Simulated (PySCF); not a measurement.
dihydrogen (H₂), singlet, at the geometry of the source list. Base run: CAMB3LYP/def2-SVP (PySCF).

Geometry (Å):
```xyz
2

H      0.0000     0.0000     0.3686
H      0.0000     0.0000    -0.3686
```
All else is at PySCF's defaults.

Each row names what was changed in the base input (with any setting that the change needs).

| change | E (Eh) | HOMO (eV) | HOMO-LUMO gap (eV) |
|---|---|---|---|
| base | -1.16508 | -13.52 | 16.89 |
| functional = wb97m_v | … | … | … |
| functional = bp86 | -1.17178 | -10.38 | 11.98 |
| functional = pw91,pw91 | -1.16374 | -10.33 | 11.80 |
| functional = hf | -1.12886 | -16.14 | 21.53 |
| functional = hse06 | -1.16345 | -11.52 | 13.61 |
| functional = m062x | -1.16335 | -13.44 | 17.13 |
| functional = tpssh | … | … | … |
| functional = lda,vwn | -1.13143 | -10.15 | 11.71 |
| functional = b3lyp5 | -1.16664 | -11.63 | 13.77 |
| functional = pbe0; dispersion = d3bjm | -1.16344 | -11.93 | 14.41 |
| functional = bhandhlyp | … | … | … |
| functional = mn12l | … | … | … |

Q: Some entries are withheld; supply them.

A: 
- functional = wb97m_v, E (Eh): -1.15359
- functional = wb97m_v, HOMO (eV): -14.35
- functional = wb97m_v, HOMO-LUMO gap (eV): 18.60
- functional = tpssh, E (Eh): -1.17509
- functional = tpssh, HOMO (eV): -11.29
- functional = tpssh, HOMO-LUMO gap (eV): 13.64
- functional = bhandhlyp, E (Eh): -1.16446
- functional = bhandhlyp, HOMO (eV): -13.56
- functional = bhandhlyp, HOMO-LUMO gap (eV): 16.73
- functional = mn12l, E (Eh): -1.15298
- functional = mn12l, HOMO (eV): -10.75
- functional = mn12l, HOMO-LUMO gap (eV): 12.82

Absolute energies of different levels of theory aren't comparable as measures of quality.
